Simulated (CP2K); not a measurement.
**H2S2 (SMILES SS): PBE0/TZV2P-MOLOPT-PBE0-GTH (core potential)**

What is the vertical ionisation energy of H2S2 at PBE0/TZV2P-MOLOPT-PBE0-GTH (core potential)? 

The calculation is run with CP2K 2026.2.

3 further runs of the same task are left out: 1 that didn't finish, 2 set aside as unsound or not needed.

## Step 1: The system as given

H2S2: 4 atoms, total charge 0, spin state singlet. As SMILES, `SS`. The coordinates come from a PBE0-D4/def2-TZVP relaxation.

Bond lengths: S1–S2 2.046 Å, S1–H3 1.347 Å, S2–H4 1.347 Å. Angles: S1–S2–H4 98.6°, S2–S1–H3 98.6°.

## Step 2: The energy at PBE0/TZV2P-MOLOPT-PBE0-GTH (core potential)

Contents of job.inp:

```
&GLOBAL
    PROJECT job
    RUN_TYPE ENERGY
    PRINT_LEVEL MEDIUM
&END GLOBAL
&FORCE_EVAL
    METHOD QUICKSTEP
    &DFT
        BASIS_SET_FILE_NAME BASIS_MOLOPT_UZH
        BASIS_SET_FILE_NAME BASIS_ADMM_UZH
        POTENTIAL_FILE_NAME POTENTIAL_UZH
        &QS
            METHOD GPW
            EPS_DEFAULT 1.0E-10
        &END QS
        &MGRID
            CUTOFF 400
            REL_CUTOFF 50
            NGRIDS 4
        &END MGRID
        &POISSON
            PERIODIC NONE
            POISSON_SOLVER MULTIPOLE
        &END POISSON
        &SCF
            SCF_GUESS ATOMIC
            EPS_SCF 1.0E-06
            MAX_SCF 80
            ADDED_MOS 3
            &DIAGONALIZATION
                ALGORITHM STANDARD
            &END DIAGONALIZATION
            &MIXING
                METHOD DIRECT_P_MIXING
                ALPHA 0.4
            &END MIXING
        &END SCF
        &XC
            &XC_FUNCTIONAL
                &PBE
                    SCALE_X 0.75
                    SCALE_C 1.0
                &END PBE
            &END XC_FUNCTIONAL
            &HF
                FRACTION 0.25
                &SCREENING
                    EPS_SCHWARZ 1.0E-09
                &END SCREENING
                &MEMORY
                    MAX_MEMORY 1050
                &END MEMORY
            &END HF
        &END XC
        &AUXILIARY_DENSITY_MATRIX_METHOD
            ADMM_TYPE ADMMS
            EXCH_CORRECTION_FUNC PBEX
        &END AUXILIARY_DENSITY_MATRIX_METHOD
        &PRINT
            &MOMENTS
                PERIODIC F
                REFERENCE COM
                MAX_MOMENT 1
            &END MOMENTS
            &MO ON
                ENERGIES T
                OCCUPATION_NUMBERS T
                NDIGITS 6
                &EACH
                    QS_SCF 0
                &END EACH
                ADD_LAST NUMERIC
            &END MO
            &HIRSHFELD OFF
            &END HIRSHFELD
        &END PRINT
    &END DFT
    &SUBSYS
        &CELL
            ABC 8.4 9.5 8.9
            PERIODIC NONE
        &END CELL
        &COORD
            S      4.901885     4.076305     4.733725
            S      4.177625     5.987075     4.634395
            H      3.891985     3.512925     5.423915
            H      3.498115     5.885765     3.476085
        &END COORD
        &KIND S
            BASIS_SET ORB TZV2P-MOLOPT-PBE0-GTH-q6
            BASIS_SET AUX_FIT admm-tzp-q6
            POTENTIAL GTH-PBE0-q6
        &END KIND
        &KIND H
            BASIS_SET ORB TZV2P-MOLOPT-PBE0-GTH-q1
            BASIS_SET AUX_FIT admm-tzp-q1
            POTENTIAL GTH-PBE0-q1
        &END KIND
    &END SUBSYS
&END FORCE_EVAL
```

The run is started by

```console
$ OMP_NUM_THREADS=1 cp2k.psmp job.inp > job.out
```

What it wrote:

```text
CP2K| version string:                                       CP2K version 2026.2
[...]
 GLOBAL| Method name                                                        CP2K
[...]
 GLOBAL| Run type                                                         ENERGY
[...]
 DFT| Spin restricted Kohn-Sham (RKS) calculation                            RKS
 DFT| Multiplicity                                                             1
[...]
 DFT| Charge                                                                   0
[...]
 FUNCTIONAL| PBE:
 QS| Method:                                                                 GPW
[...]
 QS| Density cutoff [a.u.]:                                                200.0
[...]
 QS| Relative density cutoff [a.u.]:                                        25.0
[...]
                             - Atoms:                                          4
[...]
                             - Spherical basis functions:                     86
[...]
 Number of electrons:                                                         14
[...]
     1 P_Mix/Diag. 0.40E+00    1.5     1.21754936       -20.7876556552 -2.08E+01
[...]
    15 DIIS/Diag.  0.33E-06    1.3     0.00000025       -21.6243900531 -1.82E-12
  *** SCF run converged in    15 steps ***
[...]
  Overlap energy of the core charge distribution:               0.00000027609815
  Self energy of the core charge distribution:                -50.69216290122669
  Core Hamiltonian energy:                                     11.70760449407494
  Hartree energy:                                              22.54633423911871
  Exchange-correlation energy:                                 -4.00692409613007
  Hartree-Fock Exchange energy:                                -1.17924206508499
  Total energy:                                               -21.62439005314994
[...]
                     Mulliken Population Analysis
 #  Atom  Element  Kind  Atomic population                           Net charge
       1     S        1          6.136565                             -0.136565
       2     S        1          6.136952                             -0.136952
       3     H        2          0.863358                              0.136642
       4     H        2          0.863125                              0.136875
 # Total charge                             14.000000                  0.000000
[...]
  Dipole moment [Debye]
    X= -0.1122153E+01 Y= -0.4436330E+00 Z= -0.3114600E+00  Total=      1.2462127
 ENERGY| Total FORCE_EVAL ( QS ) energy [hartree]            -21.624390053149938
[...]
```

It took 22 s on 1 thread of Arm Neoverse V2, shared host; peak memory 0.72 GiB.

## Step 3: The doublet cation

Contents of qs.inp:

```
&GLOBAL
    PROJECT qs
    RUN_TYPE ENERGY
    PRINT_LEVEL MEDIUM
&END GLOBAL

&FORCE_EVAL
    METHOD QUICKSTEP
    &DFT
        BASIS_SET_FILE_NAME BASIS_MOLOPT_UZH
        BASIS_SET_FILE_NAME BASIS_ADMM_UZH
        POTENTIAL_FILE_NAME POTENTIAL_UZH
        CHARGE 1
        MULTIPLICITY 2
        UKS T
        &QS
            METHOD GPW
            EPS_DEFAULT 1.0E-10
        &END QS
        &MGRID
            CUTOFF 400
            REL_CUTOFF 50
            NGRIDS 4
        &END MGRID
        &POISSON
            PERIODIC NONE
            POISSON_SOLVER MULTIPOLE
        &END POISSON
        &SCF
            SCF_GUESS ATOMIC
            EPS_SCF 1.0E-06
            MAX_SCF 40
            &OT
                MINIMIZER CG
                PRECONDITIONER FULL_SINGLE_INVERSE
            &END OT
            &OUTER_SCF
                EPS_SCF 1.0E-06
                MAX_SCF 10
            &END OUTER_SCF
        &END SCF
        &XC
            &XC_FUNCTIONAL
                &PBE
                    SCALE_X 0.75
                    SCALE_C 1.0
                &END PBE
            &END XC_FUNCTIONAL
            &HF
                FRACTION 0.25
                &SCREENING
                    EPS_SCHWARZ 1.0E-09
                &END SCREENING
                &MEMORY
                    MAX_MEMORY 1050
                &END MEMORY
            &END HF
        &END XC
        &AUXILIARY_DENSITY_MATRIX_METHOD
            ADMM_TYPE ADMMS
            EXCH_CORRECTION_FUNC PBEX
        &END AUXILIARY_DENSITY_MATRIX_METHOD
        &PRINT
            &MOMENTS
                PERIODIC F
                REFERENCE COM
                MAX_MOMENT 1
            &END MOMENTS
            &MO_CUBES
                NLUMO 3
                NHOMO -1
                WRITE_CUBE F
            &END MO_CUBES
            &HIRSHFELD OFF
            &END HIRSHFELD
        &END PRINT
    &END DFT
    &SUBSYS
        &CELL
            ABC 8.4 9.5 8.9
            PERIODIC NONE
        &END CELL
        &COORD
            S      0.784480    -0.789210     0.166690
            S      0.060220     1.121560     0.067360
            H     -0.225420    -1.352590     0.856880
            H     -0.619290     1.020250    -1.090950
        &END COORD
        &TOPOLOGY
            &CENTER_COORDINATES
            &END CENTER_COORDINATES
        &END TOPOLOGY
        &KIND S
            BASIS_SET ORB TZV2P-MOLOPT-PBE0-GTH-q6
            BASIS_SET AUX_FIT admm-tzp-q6
            POTENTIAL GTH-PBE0-q6
        &END KIND
        &KIND H
            BASIS_SET ORB TZV2P-MOLOPT-PBE0-GTH-q1
            BASIS_SET AUX_FIT admm-tzp-q1
            POTENTIAL GTH-PBE0-q1
        &END KIND
    &END SUBSYS
&END FORCE_EVAL
```

The run is started by

```console
$ OMP_NUM_THREADS=1 cp2k.psmp -i qs.inp -o qs.out
```

What it wrote:

```text
CP2K| version string:                                       CP2K version 2026.2
[...]
 GLOBAL| Method name                                                        CP2K
[...]
 GLOBAL| Run type                                                         ENERGY
[...]
 DFT| Spin unrestricted (spin-polarized) Kohn-Sham calculation               UKS
 DFT| Multiplicity                                                             2
[...]
 DFT| Charge                                                                   1
[...]
 FUNCTIONAL| PBE:
 QS| Method:                                                                 GPW
[...]
 QS| Density cutoff [a.u.]:                                                200.0
[...]
 QS| Relative density cutoff [a.u.]:                                        25.0
[...]
                             - Atoms:                                          4
[...]
                             - Spherical basis functions:                     86
[...]
 Number of electrons:                                                          7
[...]
     1 OT CG       0.80E-01    3.8     0.08089038       -20.4034315471 -2.04E+01
[...]
    17 OT CG       0.22E+00    3.6     0.00000066       -21.2606245197 -1.76E-10
  *** SCF run converged in    17 steps ***
[...]
  Overlap energy of the core charge distribution:               0.00000027609815
  Self energy of the core charge distribution:                -50.69216290122669
  Core Hamiltonian energy:                                     11.41916222594634
  Hartree energy:                                              22.87657278898964
  Exchange-correlation energy:                                 -3.76249897432572
  Hartree-Fock Exchange energy:                                -1.10169793521942
  Total energy:                                               -21.26062451973769
[...]
                     Mulliken Population Analysis
 #  Atom  Element  Kind  Atomic population (alpha,beta) Net charge  Spin moment
       1     S        1         3.098897     2.620519     0.280585     0.478378
       2     S        1         3.095105     2.631049     0.273846     0.464056
       3     H        2         0.402769     0.374550     0.222681     0.028220
       4     H        2         0.403229     0.373882     0.222889     0.029347
 # Total charge and spin        7.000000     6.000000     1.000000     1.000000
[...]
  Dipole moment [Debye]
    X= -0.1709673E+01 Y= -0.7049572E+00 Z= -0.4778816E+00  Total=      1.9100573
[...]
 HOMO - LUMO gap [eV] :    1.924989
 ENERGY| Total FORCE_EVAL ( QS ) energy [hartree]            -21.260624519737686
[...]
```

Run time: 5.9 min. Hardware: 1 thread of Arm Neoverse V2, shared host; peak memory 0.95 GiB.

## Step 4: Outcome

At PBE0/TZV2P-MOLOPT-PBE0-GTH (core potential):

| quantity | value |
| --- | --- |
| singlet H2S2: total energy | -21.62439 Eh |
| singlet H2S2: dipole moment | 1.25 D |
| singlet H2S2: HOMO energy | -7.45 eV |
| singlet H2S2: LUMO energy | -0.83 eV |
| singlet H2S2: HOMO–LUMO gap | 6.62 eV |
| doublet cation: total energy | -21.26062 Eh |
| doublet cation: HOMO energy (highest over α and β) | -14.26 eV |
| doublet cation: LUMO energy (lowest over α and β) | -12.33 eV |
| doublet cation: ⟨S²⟩ | 0.759 |
| vertical ionisation energy (to the doublet cation) | 9.899 eV |

In words: The vertical ionisation energy comes to 9.90 eV (228 kcal/mol). −ε(HOMO) before ionisation, 7.45 eV, is 2.45 eV below this ionisation energy.
